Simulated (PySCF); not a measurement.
2-butanethiol, C4H10S.
Numbering: `[CH3:1][CH2:2][C@H:3]([CH3:4])[SH:5]` (hydrogens: H6, H7, H8 on C1; H9, H10 on C2; H11 on C3; H12, H13, H14 on C4; H15 on S5)

Structure used (GFN2-xTB), in Å, numbered top down from 1:
```xyz
15
C4H10S angstrom
C     -1.693   -0.632    0.333
C     -0.813    0.554   -0.045
C      0.521    0.128   -0.650
C      1.433   -0.596    0.325
S      1.384    1.600   -1.338
H     -2.667   -0.279    0.665
H     -1.839   -1.288   -0.522
H     -1.249   -1.209    1.140
H     -1.342    1.175   -0.772
H     -0.626    1.167    0.841
H      0.347   -0.493   -1.533
H      1.009   -1.561    0.595
H      2.409   -0.765   -0.124
H      1.565   -0.007    1.232
H      1.558    2.214   -0.169
```

The closed-shell SCF was solved with PySCF and density fitting under several settings on one GFN2-xTB geometry (grid level 2 and gas phase unless stated).

| settings | basis functions | SCF cycles | E (Eh) | HOMO (eV) | LUMO (eV) | dipole (D) |
| --- | --- | --- | --- | --- | --- | --- |
| PBE0/pcSseg-1 | 142 | 12 | -556.2640 | -6.68 | 0.74 | 1.88 |
| CAM-B3LYP/def2-SVPD | 187 | 12 | -556.3235 | -8.07 | 1.12 | 1.85 |
| HSE06/def2-SVPD, damping 0.1 at the start, DIIS from the seventh cycle, energy threshold 1e-06 Eh | 187 | 12 | -556.1106 | -6.32 | -0.02 | 1.89 |
| PBE0/pcSseg-0, IEF-PCM chloroform, energy threshold 1e-08 Eh, damping 0.2 at the start, DIIS from the seventh cycle | 69 | 10 | -555.4834 | -6.84 | 1.31 | 2.67 |
| revPBE/6-31G*, level shift 0.2 Eh | 94 | 10 | -556.4842 | -5.20 | 0.18 | 1.95 |
| B97-D/ANO-RCC-VDZP, damping 0.3 at the start, DIIS from the seventh cycle | 124 | 15 | -556.3064 | -5.33 | -0.39 | 1.81 |

**Question.** Estimate the row for these settings: PBE0/pcseg-1.

**Answer.** 
```
    settings  basis functions  SCF cycles     E (Eh)  HOMO (eV)  LUMO (eV)  dipole (D)
PBE0/pcseg-1              124          12  -556.2529      -6.72       0.64        1.95
```

**Question.** Over all rows, what range does the HOMO–LUMO gap span?

**Answer.** From 4.94 eV (B97-D/ANO-RCC-VDZP, damping 0.3 at the start, DIIS from the seventh cycle) to 9.19 eV (CAM-B3LYP/def2-SVPD). The functional of the narrowest has no exact exchange, that of the widest range-separated exact exchange.

**Question.** And the dipole moment?

**Answer.** From 1.81 D (B97-D/ANO-RCC-VDZP, damping 0.3 at the start, DIIS from the seventh cycle) to 2.67 D (PBE0/pcSseg-0, IEF-PCM chloroform, energy threshold 1e-08 Eh, damping 0.2 at the start, DIIS from the seventh cycle); the largest is 1.48 times the smallest, and the median is 1.89 D.

**Question.** Compare two rows with the functional PBE0: PBE0/pcseg-1 and PBE0/pcSseg-1. Which energy is lower, and by how much?

**Answer.** PBE0/pcSseg-1 (142 functions) lies 0.0111 Eh or 7.0 kcal/mol below PBE0/pcseg-1 (124 functions).

B97-D ran without the empirical dispersion term, which would shift the total energy alone. Cycle counts include a coarse-grid stage where the run had one. All basis functions are spherical, in the Pople sets too. ANO-RCC sets were contracted for a scalar-relativistic Hamiltonian, but ran non-relativistically here. One conformer (not necessarily the lowest) at the GFN2-xTB geometry, without vibrations or thermal averaging.

Wall-clock times with 15 atoms in the input: PBE0/pcSseg-0 indirect spin-spin coupling, 6.6 s; PBE0/pcseg-1 NMR shielding, 10 s; revPBE/6-31G* indirect spin-spin coupling, 11 s; PBE0/pcSseg-1 NMR shielding, 13 s; TDDFT CAM-B3LYP/def2-SVPD, 26 s; TDDFT HSE06/def2-SVPD, 31 s; B97-D/ANO-RCC-VDZP NMR shielding, 57 s. They ran on one thread of Arm Neoverse V1 or Arm Neoverse V2. This isn't a like-for-like benchmark. The hosts were shared, so the times are rough.
